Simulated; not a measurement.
C4H7FO, SMILES `FC1CCOC1` at its PBE0-D4/def2-TZVP geometry, where that method's forces vanish. Total charge 0; spin multiplicity 1.

```xyz
13

F    -1.1619    1.6080    0.8210
C    -0.9784    0.3230    0.3283
C     0.2216   -0.3305    1.0132
C     1.2746   -0.4173   -0.0988
O     0.8483    0.4776   -1.1058
C    -0.5557    0.3831   -1.1266
H    -1.9207   -0.2084    0.4795
H    -0.0245   -1.3082    1.4285
H     0.5401    0.3162    1.8312
H     2.2735   -0.1173    0.2183
H     1.3292   -1.4390   -0.5025
H    -0.8791   -0.5363   -1.6412
H    -0.9669    1.2491   -1.6452
```

Question: What forces (eV/Å) does B3LYP-D4/def2-TZVPP give on these atoms in the Gaussian-basis code of the program? (Estimate.)

Answer: The calculation gave: 
```
F1  -0.070  0.393  0.150
C2  -0.212 -0.354 -0.050
C3   0.018 -0.081  0.309
C4   0.380 -0.245  0.122
O5   0.194  0.180 -0.218
C6  -0.364  0.065 -0.276
H7   0.059  0.038 -0.010
H8   0.017  0.053 -0.017
H9  -0.008 -0.052 -0.039
H10 -0.056 -0.031 -0.021
H11  0.009  0.048  0.020
H12  0.011  0.048  0.011
H13  0.022 -0.062  0.020
```

B3LYP here is the variant with VWN-RPA as its local correlation; programs differ in this.

Wall times of runs on this molecule (13 atoms): PBE0-D4/def2-TZVPP single point, 2.7 s; B3LYP-D4/def2-TZVPP single point, 4 s; PBE0-D4/def2-TZVP relaxation, 46 s. They ran on 4 threads of Intel Xeon 6975P-C. The hosts were shared with other jobs. The program was a development build.
